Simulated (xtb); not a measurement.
xtb input (GFN1-xTB):

```bash
xtb mol.xyz --gfn 1 --sp --chrg 0 --uhf 0
```
mol.xyz:
```
2

B     -0.00000000    -0.00000000    -0.81316170
F      0.00000000     0.00000000     0.45175650
```

End of the output:

```
         :::::::::::::::::::::::::::::::::::::::::::::::::::::
         ::                     SUMMARY                     ::
         :::::::::::::::::::::::::::::::::::::::::::::::::::::
         :: total energy              -6.502538054702 Eh    ::
         :: gradient norm              0.057181654106 Eh/a0 ::
         :: HOMO-LUMO gap              4.587434881713 eV    ::
         ::.................................................::
         :: SCC energy                -6.530864004157 Eh    ::
         :: -> electrostatic           0.008460707070 Eh    ::
         :: repulsion energy           0.028446365147 Eh    ::
         :: dispersion energy         -0.000120415692 Eh    ::
         :: halogen bond corr.         0.000000000000 Eh    ::
         :: add. restraining           0.000000000000 Eh    ::
         :: total charge              -0.000000000000 e     ::
         :::::::::::::::::::::::::::::::::::::::::::::::::::::

           -------------------------------------------------
          |                Property Printout                |
           -------------------------------------------------

    * Orbital Energies and Occupations

         #    Occupation            Energy/Eh            Energy/eV
      -------------------------------------------------------------
         1        2.0000           -0.8651017             -23.5406
         2        2.0000           -0.6017535             -16.3745
         3        2.0000           -0.5738142             -15.6143
         4        2.0000           -0.5738142             -15.6143
         5        2.0000           -0.4045828             -11.0093 (HOMO)
         6                         -0.2359976              -6.4218 (LUMO)
         7                         -0.2359976              -6.4218
         8                          0.3084218               8.3926
      -------------------------------------------------------------
                  HL-Gap            0.1685851 Eh            4.5874 eV
             Fermi-level           -0.3202902 Eh           -8.7155 eV

  Mulliken/CM5 charges         n(s)   n(p)   n(d)
     1B     0.20924  0.14740   1.689  1.102  0.000
     2F    -0.20924 -0.14740   1.797  5.412  0.000

Wiberg/Mayer (AO) data.
largest (>0.10) Wiberg bond orders for each atom

 ---------------------------------------------------------------------------
     #   Z sym  total        # sym  WBO       # sym  WBO       # sym  WBO
 ---------------------------------------------------------------------------
     1   5 B    1.320 --     2 F    1.320
     2   9 F    1.320 --     1 B    1.320
 ---------------------------------------------------------------------------

Topologies differ in total number of bonds
Writing topology from bond orders to xtbtopo.mol

 dipole moment from electron density (au)
     X       Y       Z
   0.0000   0.0000   0.2079  total (Debye):    0.528

           -------------------------------------------------
          | TOTAL ENERGY               -6.502538054702 Eh   |
          | GRADIENT NORM               0.057181654106 Eh/α |
          | HOMO-LUMO GAP               4.587434881713 eV   |
Note: The following floating-point exceptions are signalling: IEEE_DENORMAL
normal termination of xtb
           -------------------------------------------------

------------------------------------------------------------------------
------------------------------------------------------------------------
 total:
 SCF:
```
